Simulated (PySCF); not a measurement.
From results back to the method.

C4H11N.
SMILES: `CCCNC`

The closed-shell ground state was solved 3 times with PySCF (density fitting, gas phase), always in the pcSseg-2 basis (334 functions), with these functionals: B97-2, KT3 and wB97X-D. Geometry: PBE0-D3(BJ)/def2-TZVP, one conformer, isolated molecule.

```csv
row,total energy (Eh),HOMO (eV),LUMO (eV),dipole (D)
P,-213.8066,-8.27,2.36,0.93
Q,-217.2674,-5.14,-0.20,0.80
R,-213.7966,-6.12,0.71,0.88
```

Question: Which functional belongs to which row?

Answer: P = wB97X-D, Q = KT3, R = B97-2. By rising HOMO–LUMO gap: KT3 (GGA) 4.94 eV; B97-2 (global hybrid, 21 % exact exchange) 6.83 eV; wB97X-D (range-separated hybrid) 10.63 eV. Total energies of different functionals aren't bounds to one another; each is stationary for its own functional.

The values belong to the conformer `[CH3:1][CH2:2][CH2:3][NH:4][CH3:5]`: C1–C2–C3–N4 180°, C2–C3–N4–C5 178°.

The pairwise dispersion term of wB97X-D wasn't added to the energies; at a given geometry it leaves orbitals and properties as they are.

Wall-clock times with 16 atoms in the input: B97-2/pcSseg-2 NMR shielding, 47 s; wB97X-D/pcSseg-2 NMR shielding, 64 s; KT3/pcSseg-2 NMR shielding, 67 s. They ran on one thread of Arm Neoverse V1. The times give a sense of scale, and aren't a controlled comparison. The hosts were shared with other jobs, which can slow a run.
